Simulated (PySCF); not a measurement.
Isomers of C4H7Cl, one conformer each; single-point electronic energies without zero-point terms and without any empirical dispersion term.

All values: wB97X-D/pcSseg-2 (PySCF, non-relativistic), each on one gas-phase PBE0-D3(BJ)/def2-TZVP geometry that isn't relaxed in the solvent. The solvent is an IEF-PCM continuum (cavity from Bondi-type radii × 1.2). Specific hydrogen bonds and non-electrostatic terms are outside this model.

```json
{"isomer": "1-chloro-2-methylpropene, `CC(C)=CCl`", "relative energy, gas (kJ/mol)": "0.0", "dipole (D)": "2.07"}
{"isomer": "cyclobutyl chloride, `ClC1CCC1`", "relative energy, gas (kJ/mol)": "18.9", "dipole (D)": "2.32"}
{"isomer": "(chloromethyl)cyclopropane, `ClCC1CC1`", "relative energy, gas (kJ/mol)": "33.4", "dipole (D)": "2.26"}
```

Task: How do the relative energies look in chloroform (ε = 4.711)?

Result: 
```json
{"isomer": "1-chloro-2-methylpropene, `CC(C)=CCl`", "relative energy, solvent (kJ/mol)": "0.0", "E(solvent) − E(gas) (kJ/mol)": "-7.4", "dipole in solvent (D)": "2.60"}
{"isomer": "cyclobutyl chloride, `ClC1CCC1`", "relative energy, solvent (kJ/mol)": "17.9", "E(solvent) − E(gas) (kJ/mol)": "-8.5", "dipole in solvent (D)": "2.83"}
{"isomer": "(chloromethyl)cyclopropane, `ClCC1CC1`", "relative energy, solvent (kJ/mol)": "30.0", "E(solvent) − E(gas) (kJ/mol)": "-10.9", "dipole in solvent (D)": "2.76"}
```

The order is unchanged. Conformers: `[Cl:1][CH:2]1[CH2:3][CH2:4][CH2:5]1` with Cl1–C2–C3–C4 -144°, C2–C3–C4–C5 21°, C3–C4–C5–C2 -21°, Cl1–C2–C5–C4 144°; `[Cl:1][CH2:2][CH:3]1[CH2:4][CH2:5]1` with Cl1–C2–C3–C4 152°. (chloromethyl)cyclopropane, `ClCC1CC1` gains most from the continuum, while cyclobutyl chloride, `ClC1CCC1` has the largest gas-phase dipole. The gains span 3.5 kJ/mol, the gas-phase energies 33.4 kJ/mol.

Timing: 6 timed runs behind this (wB97X-D/pcSseg-2 NMR shielding; inputs of 12 atoms) needed 31 to 72 s of wall time each (median 42 s), on one thread of various Arm Neoverse and Intel Xeon processors. The hosts were shared with other jobs, which can slow a run.
